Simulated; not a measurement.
Compare A (`C=C(C)C(=O)Cl`) with its isomer B (`C/C(C=O)=C\Cl`).

Computed with an electronic-structure code on PBE0-D4/def2-TZVP structures; ΔE is electronic, products minus reactants. CBS: MP2 limit from def2 TZ/QZ plus the TZ coupled-cluster correction, frozen cores. Functionals use def2-TZVPP. B3LYP here is the variant with VWN-RPA as its local correlation; programs differ in this. One conformer a species, not always the lowest.

Which is lower in electronic energy at CCSD(T)/CBS, and by how much? (Best estimate.)

The calculation gave: A, by 29.8 kJ/mol.

Give E(B) − E(A) in kJ/mol with ωB97M-V, B3LYP, B2PLYP, HF/def2-TZVPP, CCSD/def2-TZVPP, MP2/def2-TZVPP, r2SCAN-D4. (Estimate.)

Computed: ωB97M-V 31.8, B3LYP 28.4, B2PLYP 29.4, HF/def2-TZVPP 22.2, CCSD/def2-TZVPP 26.6, MP2/def2-TZVPP 30.0, r2SCAN-D4 33.8. None reverses the order clearly.

Largest T1 diagnostic: 0.014.

In def2-TZVPP, CCSD(T) changes the Hartree–Fock value by +7.4 kJ/mol (the triples alone add +2.9 kJ/mol) and MP2 changes it by +7.9 kJ/mol.

Wall times of runs on species here (11 atoms): PBE0-D4/def2-TZVPP single point (2 runs), 2.8 to 3.7 s each; CCSD(T)/def2-TZVPP single point (2 runs), 3.4 to 4.7 min each. They ran on 4 threads of Arm Neoverse V1 or Arm Neoverse V2. The hosts were shared with other jobs. The program was a development build.
